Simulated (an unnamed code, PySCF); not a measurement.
## Cl4Si (SMILES Cl[Si](Cl)(Cl)Cl): values from several kinds of calculation

**Molecular properties.** Dipole moment: 0.00 D (CAM-B3LYP/def2-TZVP, PySCF) [1]. Dipole moment: 0.00 D (PBE/def2-TZVP, PySCF) [2]. Dipole moment: 0.00 D (PBE0/def2-TZVP, PySCF) [2]. Highest occupied level: -10.92 eV (CAM-B3LYP/def2-TZVP, PySCF) [1]. Highest occupied level: -8.11 eV (PBE/def2-TZVP, PySCF) [2]. Highest occupied level: -9.55 eV (PBE0/def2-TZVP, PySCF) [2]. Mean static polarisability: 67.4 bohr³ (CAM-B3LYP/def2-TZVP, PySCF) [1]. Mean static polarisability: 69.6 bohr³ (PBE/def2-TZVP, PySCF) [2]. Mean static polarisability: 67.4 bohr³ (PBE0/def2-TZVP, PySCF) [2]. Orbital gap: 11.11 eV (CAM-B3LYP/def2-TZVP, PySCF) [1]. Orbital gap: 6.41 eV (PBE/def2-TZVP, PySCF) [2]. Orbital gap: 8.87 eV (PBE0/def2-TZVP, PySCF) [2]. Atomisation energy De: 387.5 kcal/mol (RI-MP2/CBS(cc-pV(T+d)Z,cc-pV(Q+d)Z)+[CCSD(T)-MP2]/cc-pV(T+d)Z, the unnamed code) [3]. Dipole moment: 0.0 D (measured (NIST CCCBDB, as tabulated in the package chemicals)) [4].

[1] gas phase, geometry B3LYP-D3(BJ)/def2-SVP. [2] gas phase, geometry ωB97X-D3(BJ)/def2-SVP. [3] geometry B3LYP-D3(BJ)/def2-TZVP (unnamed code). Frozen core, no spin-orbit coupling. [4] gas phase.

Each value carries the errors of the level beside it; levels differ from row to row.
